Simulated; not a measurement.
We consider solid ammonia, described by r²SCAN+rVV10 (plane waves, PAW).

Run with plane-wave cutoff 560 eV, 8×8×8 k mesh, Fermi–Dirac smearing 0.01 eV, scalar-relativistic PAW data made under PBE.

Cell (relaxed at this level):

```yaml
crystal:
  lattice:
    - [4.89125, 0.00000, 0.00000]
    - [0.00000, 4.89125, 0.00000]
    - [0.00000, 0.00000, 4.89125]
  atoms:
    - { symbol: H, position: [0.72809, 0.61604, 0.11003] }
    - { symbol: H, position: [0.22809, 0.88396, 0.88997] }
    - { symbol: H, position: [0.61003, 0.77191, 0.38396] }
    - { symbol: H, position: [0.11604, 0.38997, 0.27191] }
    - { symbol: H, position: [0.11003, 0.72809, 0.61604] }
    - { symbol: H, position: [0.88997, 0.22809, 0.88396] }
    - { symbol: H, position: [0.38997, 0.27191, 0.11604] }
    - { symbol: H, position: [0.38396, 0.61003, 0.77191] }
    - { symbol: H, position: [0.61604, 0.11003, 0.72809] }
    - { symbol: H, position: [0.88396, 0.88997, 0.22809] }
    - { symbol: H, position: [0.27191, 0.11604, 0.38997] }
    - { symbol: H, position: [0.77191, 0.38396, 0.61003] }
    - { symbol: N, position: [0.78401, 0.71599, 0.28401] }
    - { symbol: N, position: [0.28401, 0.78401, 0.71599] }
    - { symbol: N, position: [0.21599, 0.21599, 0.21599] }
    - { symbol: N, position: [0.71599, 0.28401, 0.78401] }
```

Task: Predict the bulk modulus B0, band gap and pressure derivative B′ of the bulk modulus.

Result: 
- bulk modulus B0: 9.77 GPa
- band gap: 5.05 eV (direct)
- pressure derivative B′ of the bulk modulus: 5.8

Note: the bulk modulus comes from volumes at which shape and atoms were relaxed.

Static lattice: no zero-point or thermal effects.

Cost on a shared machine: around 23 core-minutes (rough).
